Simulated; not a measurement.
Species: sum formula H₄SiNO₃ (charge 0, doublet). It need not be the lowest isomer of its formula. SMILES: [NH][Si](O)(O)O
Coordinates optimised at B3LYP-D3(BJ)/def2-TZVP:
```xyz
9

N     -0.2823    -0.3534     1.6973
Si    -0.0112    -0.0068     0.0106
O      1.5765    -0.2409    -0.3269
O     -0.3429     1.5570    -0.3414
O     -1.0030    -0.9763    -0.8524
H     -1.2705    -0.4211     1.9495
H      2.0559    -0.8699     0.2182
H      0.3724     2.1891    -0.2299
H     -0.8695    -1.0473    -1.8013
```
Charge 0, spin multiplicity 2.


Property: enthalpy of formation at 298 K (from the atomisation energy, B3LYP-D3(BJ)/def2-TZVP harmonic zero-point and thermal terms from the program, and the atoms' enthalpies of formation in the G2/97 table, which holds older values for B and Si; no spin-orbit terms, and no core term in the frozen-core levels), in kJ/mol. Cores are frozen in the correlated levels unless marked. UHF or UKS for open shells. Spin-orbit coupling is left out. Non-relativistic. The coupled-cluster limit lacks core correlation, which all-electron functionals hold. CBS(X,Y): correlation extrapolated as X^-3; Hartree-Fock from the larger set.

```
level                                        program  enthalpy of formation at 298 K (kJ/mol)
------------------------------------  --------------  ---------------------------------------
HF/STO-3G                                    unnamed                                    662.0
HF/6-31G*                                    unnamed                                    442.8
HF/cc-pV(D+d)Z                               unnamed                                    439.8
HF/cc-pV(T+d)Z                               unnamed                                    292.8
PBE-D3(BJ)/def2-TZVPD                unnamed + dftd3                                   -886.2
r2SCAN-D3(BJ)/def2-TZVPD             unnamed + dftd3                                   -831.0
r2SCAN-D4/def2-TZVPD                 unnamed + dftd4                                   -830.8
B97M-V/def2-TZVPD                            unnamed                                   -820.7
BHLYP-D4/def2-TZVPD                  unnamed + dftd4                                   -668.6
HSE06-D4/def2-TZVPD                  unnamed + dftd4                                   -786.7
wB97X-V/def2-TZVPD                           unnamed                                   -832.2
B2GP-PLYP-D3(BJ)/def2-TZVPD          unnamed + dftd3                                   -778.9
B2PLYP-D3(BJ)/def2-TZVPD             unnamed + dftd3                                   -792.0
MP2/cc-pV(Q+d)Z                              unnamed                                   -903.2
RI-MP2/cc-pV(T+d)Z                           unnamed                                   -816.6
SCS-MP2/6-31G*                               unnamed                                   -421.8
SCS-MP2/cc-pV(Q+d)Z                          unnamed                                   -884.9
CCSD/6-31G*                                  unnamed                                   -336.6
CCSD/CBS(cc-pV(T+d)Z,cc-pV(Q+d)Z)            unnamed                                   -783.9
CCSD(T)/cc-pwCVTZ                            unnamed                                   -728.3
CCSD(T)/CBS(cc-pV(T+d)Z,cc-pV(Q+d)Z)         unnamed                                   -852.7
```
